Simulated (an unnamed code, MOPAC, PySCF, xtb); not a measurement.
Pair of molecules: HCl (SMILES Cl) (first 2 atoms) with H2S (SMILES S); geometry from B3LYP-D3(BJ)/def2-TZVP, rigid monomers moved along the line of their centres of mass till H2···S3 is 2.15 Å.
(charge 0, multiplicity 1):
```xyz
5

Cl     0.554     0.186    -0.627
H      0.473     0.349     0.661
S      0.299     0.417     2.801
H     -0.832    -0.307     2.779
H      1.069    -0.674     2.945
```

Counterpoise-corrected where a basis set is named; no monomer relaxation. Rows marked so take none.

Frozen-core correlation. Rows in 6-31G*, STO-3G carry no dispersion term and start afresh at each structure (6-31G* with six Cartesian d functions). MP2/6-31G* freezes PySCF's default core. The state that PM3 reach isn't checked.

Codes used: unnamed code (Gaussian orbitals); MOPAC for PM3 (differences of heats of formation); PySCF for 6-31G* rows, STO-3G rows; xtb for the GFN methods. Values without a source in brackets are computed.

| level | interaction energy (meV) |
|---|---|
| PM3 | -212.9 |
| GFN1-xTB | -285.8 |
| HF/STO-3G (no counterpoise) | -265.7 |
| B3LYP/6-31G* | -81.6 |
| wB97M-V/def2-TZVPPD | -100.7 |
| MP2/6-31G* (no counterpoise) | -57.1 |
| SCS-MP2/aug-cc-pV(T+d)Z | -63.8 |
| CCSD(T)/aug-cc-pV(D+d)Z | … |
| CCSD(T)/aug-cc-pV(T+d)Z | -81.5 |

Q: What belongs in the gaps?

A: 
- CCSD(T)/aug-cc-pV(D+d)Z, interaction energy (meV): -39.6

The unnamed code is a quantum-chemistry and plane-wave program.
